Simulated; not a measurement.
Calculated with an electronic-structure code (gas phase, PBE0-D4/def2-TZVP geometries, no zero-point term in ΔE). CBS: MP2 limit from def2 TZ/QZ plus the TZ coupled-cluster correction, frozen cores. This one scheme is used for every species. Functionals use def2-TZVPP. B3LYP here is the variant with VWN-RPA as its local correlation; programs differ in this. Each species was taken in one conformer, which may not be the lowest.

Reaction (formal exchange of groups at a C–O bond): `O=COCF` + `CC(C)=O` → `CC(=O)CC=O` + `OCF`

| species | B3LYP-D4 energy (Eh) |
| --- | --- |
| `O=COCF` | -328.45497 |
| `CC(C)=O` | -193.24903 |
| `CC(=O)CC=O` | -306.61308 |
| `OCF` | -215.07353 |

(1) Work out ΔE.

Largest T1 diagnostic among the species: 0.015.

Results:

(1) ΔE = (-306.61308) + (-215.07353) − (-328.45497) − (-193.24903) = 0.01739 Eh = +10.9 kcal/mol. CCSD(T)/CBS gives +9.7 kcal/mol.

In def2-TZVPP, CCSD(T) changes the Hartree–Fock value by −1.5 kcal/mol (the triples alone add +0.2 kcal/mol) and MP2 changes it by −1.5 kcal/mol.

Wall times of runs on species here: PBE0-D4/def2-TZVP vibrational analysis (3 runs), 24 s to 2.3 min each. They ran on 2 to 4 threads of Intel Xeon 6975P-C (where recorded). Some shared hosts; development build.
